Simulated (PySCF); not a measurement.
Compound: C4H5S (doublet state).
Geometry (GFN2-xTB, Å), atoms numbered from 1 in this order:
```xyz
10
C4H5S angstrom
C     -1.4903    0.2449    0.2467
C     -0.3594    0.9444   -0.2841
C      0.8813    0.5946   -0.5782
C      1.4720   -0.6166   -0.0704
S      0.7046   -1.9183    0.5633
H     -2.0851    0.8560    0.9245
H     -1.1057   -0.6585    0.7838
H     -2.1285   -0.1231   -0.5572
H      1.5671    1.2846   -1.0497
H      2.5530   -0.6035   -0.0011
```

The hyperfine couplings belong to this conformer and change with its torsions.

The species is `C/[C]=C\C=S` [radical].

Method: UKS B3LYP, pcH-1 on C H S, non-relativistic, mean-field spin-orbit, GIAO (PySCF). Isolated species at its GFN2-xTB geometry (one conformer only). A GFN2-xTB geometry isn't a minimum of the functional, and hyperfine couplings can be far from their values at a DFT geometry. The frame is twisted about the C3–C4 bond at this geometry (dihedral H9–C3–C4–H10 = 14°); couplings at other torsion angles weren't computed. Stability of the SCF solution: not tested.

Principal values of hyperfine tensors in MHz (contact, dipolar and spin–orbit terms together), for some of the nuclei:

```
atom  isotope      A1      A2      A3
  C2      13C  230.86  252.87  441.40
  H7       1H  140.15  147.02  154.03
  C4      13C   67.80   72.82   90.42
  H6       1H   59.25   60.06   79.35
 H10       1H   28.10   28.85   37.52
  H8       1H    1.47    4.78   18.47
  C3      13C  -25.28   -8.03    8.59
  S5      33S  -17.48    1.44   23.76
```

(1) Give the isotropic coupling of each nucleus in MHz and in mT (g = 2.0013), and the anisotropic part.

(2) What spin density at the nucleus of C3 lies behind its contact coupling (g_N = 1.40482)?

(3) H9 (1H, g_N = 5.58569) isn't in the table. Its spin density at the nucleus is 0.01932 bohr⁻³. What is its contact coupling?

(4) Name the largest traceless tensor T of the table and describe it.

(5) In a single crystal, with the field along each principal axis of the tensor of C4 in turn, what first-order splitting does this nucleus give (isotropic g, quadrupole terms neglected)?

Results:

(1) a_iso is a third of the trace, T = A − a_iso, and a(mT) = a(MHz)/(g × 13.996). The tensors hold a spin–orbit part: the run splits a_iso into a_FC + a_SO, and T includes its anisotropic share.

```
atom  a_iso (MHz)    a_FC   a_SO  a_iso (mT)      T1      T2      T3
  C2       308.38  308.16   0.22      11.009  -77.52  -55.50  133.02
  H7       147.07  147.06   0.01       5.250   -6.92   -0.05    6.96
  C4        77.02   77.20  -0.18       2.749   -9.21   -4.19   13.41
  H6        66.22   66.20   0.01       2.364   -6.97   -6.16   13.13
 H10        31.49   31.52  -0.03       1.124   -3.39   -2.64    6.03
  H8         8.24    8.23   0.01       0.294   -6.77   -3.46   10.23
  C3        -8.24   -8.25   0.01      -0.294  -17.04    0.21   16.83
  S5         2.58    2.95  -0.37       0.092  -20.06   -1.13   21.19
```

(2) a_FC = 800.24 MHz bohr³ × g_N × ρ(0)/(2S). With a_FC = -8.25 MHz and 2S = 1, ρ(0) = -0.007337 bohr⁻³.

(3) By the same relation, a_FC = 86.3 MHz. Its full tensor has the principal values 79.65, 81.22, 98.20 MHz.

(4) C2: -77.5, -55.5, 133.0 MHz (the dipolar term alone has -78.0, -55.2, 133.2), rhombic: the two smaller values differ by 17 % of the largest.

(5) 2 lines (I = 1/2), spaced by |A_i|/(g × 13.996): 2.42, 2.60, 3.23 mT along the axes of A1, A2 and A3.

The run took 28 s of wall time (grids of density and orbitals included) on an Arm Neoverse V1 with one thread, on a shared host, and the process peaked at 0.70 GiB of memory.
